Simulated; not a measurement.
**One shape, several levels: AlO (oxoaluminum)**

We compute a comparison of 6 runs (U-wB97M-V/6-31G, UB2PLYP/6-31G, UBHLYP/6-31G, UCAM-B3LYP/6-31G, UPBE/3-21G, USVWN5/6-31G) of AlO (oxoaluminum). 

The results are computed with an electronic-structure code.

## Step 1: The system as given

AlO: 2 atoms, total charge 0, spin state doublet. SMILES: `[O]=[Al]`. The start is not the relaxed shape.

## Step 2: A single-point energy at U-wB97M-V/6-31G (run 1)

The input, input.yaml:

```yaml
crystal:
  periodic: [false, false, false]
  atoms:
    - symbol: O
      position_ang: [0.000000, -0.000000, -1.644830]
    - symbol: Al
      position_ang: [-0.000000, 0.000000, 1.594970]
basis:
  gaussian: {orbitals: 6-31G}
accuracy: high
magnetization: {spin_polarized: true, initial_magnetization: 1}
hamiltonian: {xc: {name: wB97M-V}}
```

Run with:

```console
$ dft run input.yaml --threads 1 --pin off --max-ram 3480MiB --events-out events.jsonl --progress --plain --runs-dir runs
```

Standard output (excerpt; [...] marks lines left out):

```text
Warning: RAYON_NUM_THREADS=1 ignored (pool sized by the plan → 1); use --threads N
Functional definition: wB97M-V
  name "wB97M-V"
[...]
  gx(w, u) = 1 - cx + cx01*u + cx10*w
  gss(w, u) = css00 + css04*u^4 + css10*w + css20*w^2 + css43*w^4*u^3
  gos(w, u) = cos00 + cos10*w + (cos20 + cos21*u)*w^2 + (cos60 + cos61*u)*w^6
[...]
      + integral(e_c_pw_mod_opposite_spin*gos(b97_w_opposite, b97_u_opposite)) + vv10(b, c)
384 factors; integrals over basis functions are off by at most 3.6e-9 eV
174 factors; integrals over basis functions are off by at most 1.4e-9 eV
[...]
mean field -8636.96436721 eV, -317.4025861501 hartree, gradient 2.5e-8 eV, S^2 1.179161; 7 other end points of the search recorded, 0 dependent functions left out
reference -8636.96437020 eV, -317.4025862603 hartree; 11, 10 occupied and 11, 12 virtual orbitals, 384 factors
Total energy: -8636.96437020 eV, -317.4025862603 hartree
```

Run time: 43 s. Hardware: 1 thread of Intel Xeon Platinum 8488C (Sapphire Rapids), shared host; peak memory 0.39 GiB.

## Step 3: A single-point energy at UB2PLYP/6-31G (run 2)

The input, input.yaml:

```yaml
crystal:
  periodic: [false, false, false]
  atoms:
    - {symbol: O, position_ang: [0.000000, -0.000000, -1.644830]}
    - {symbol: Al, position_ang: [-0.000000, 0.000000, 1.594970]}
basis:
  gaussian:
    orbitals: 6-31G
correlation:
  frozen_orbitals: {Al: 5, O: 1}
magnetization:
  spin_polarized: true
  initial_magnetization: 1
hamiltonian:
  xc: {name: B2PLYP}
accuracy: high
```

Run with:

```console
$ dft run input.yaml --threads 1 --pin off --max-ram 3480MiB --events-out events.jsonl --progress --plain --runs-dir runs
```

Standard output (excerpt; [...] marks lines left out):

```text
Warning: RAYON_NUM_THREADS=1 ignored (pool sized by the plan → 1); use --threads N
Functional definition: B2PLYP
  name "B2PLYP"
[...]
384 factors; integrals over basis functions are off by at most 3.6e-9 eV
[...]
mean field -8631.59239628 eV, -317.2051698597 hartree, gradient 8.3e-9 eV, S^2 1.410854; 10 other end points of the search recorded, 0 dependent functions left out
6 core orbitals not correlated: weight in the atoms' cores, before any rotation towards them, 1.000 or more for the frozen orbitals, at most 0.000 for the correlated occupied ones
reference -8631.59241403 eV, -317.2051705121 hartree; 5, 4 occupied and 11, 12 virtual orbitals, 384 factors
second order -3.08142928 eV of doubles, -0.00000000 eV of singles
Total energy: -8632.42439994 eV, -317.2357454302 hartree
```

Wall time 6.9 s (1 thread of Intel Xeon Platinum 8488C (Sapphire Rapids), shared host); peak memory 0.14 GiB.

Runs 3 to 5 aren't shown in full; the table further down has their settings and results.

## Step 4: A single-point energy at USVWN5/6-31G (run 6)

The input, molecule.yaml:

```yaml
crystal:
  periodic: [false, false, false]
  atoms:
    - {symbol: O, position_ang: [0.000000, -0.000000, -1.644830]}
    - {symbol: Al, position_ang: [-0.000000, 0.000000, 1.594970]}
basis:
  gaussian: {orbitals: 6-31G}
hamiltonian: {xc: {name: SVWN5}}
magnetization: {spin_polarized: true, initial_magnetization: 1}
accuracy: high
```

Run with:

```console
$ dft run molecule.yaml --threads 1 --pin off --max-ram 3480MiB --events-out events.jsonl --progress --plain --runs-dir runs
```

Standard output (excerpt; [...] marks lines left out):

```text
Warning: RAYON_NUM_THREADS=1 ignored (pool sized by the plan → 1); use --threads N
Functional definition: SVWN5
  name "SVWN5"
[...]
384 factors; integrals over basis functions are off by at most 3.6e-9 eV
[...]
mean field -8594.45140805 eV, -315.8402637176 hartree, gradient 4.9e-8 eV, S^2 1.040526; 6 other end points of the search recorded, 0 dependent functions left out
reference -8594.45141047 eV, -315.8402638064 hartree; 11, 10 occupied and 11, 12 virtual orbitals, 384 factors
Total energy: -8594.45141047 eV, -315.8402638064 hartree
```

Run time: 3.3 s. Hardware: 1 thread of Intel Xeon Platinum 8488C (Sapphire Rapids), shared host; peak memory 0.11 GiB.

## Step 5: Overview of the runs

```csv
run,level,frozen core orbitals,energy (Eh),⟨S²⟩,wall time
1,U-wB97M-V/6-31G,–,-317.402586,1.179,43 s
2,UB2PLYP/6-31G,6,-317.235745,1.411,6.9 s
3,UBHLYP/6-31G,–,-317.414040,1.351,5.1 s
4,UCAM-B3LYP/6-31G,–,-317.412799,1.231,6.3 s
5,UPBE/3-21G,–,-315.502840,1.128,6.3 s
6,USVWN5/6-31G,–,-315.840264,1.041,3.3 s
```

## Step 6: What came out

| quantity | value |
| --- | --- |
| run 6: total energy | -315.84026 Eh |
| run 6: ⟨S²⟩ | 1.041 |

In words: Totals of different functionals can't be ranked against each other. Spin contamination: run 1 ⟨S²⟩ = 1.18, run 2 ⟨S²⟩ = 1.41, run 3 ⟨S²⟩ = 1.35, run 4 ⟨S²⟩ = 1.23, run 5 ⟨S²⟩ = 1.13, run 6 ⟨S²⟩ = 1.04. All runs together took 71 s, the longest 43 s.
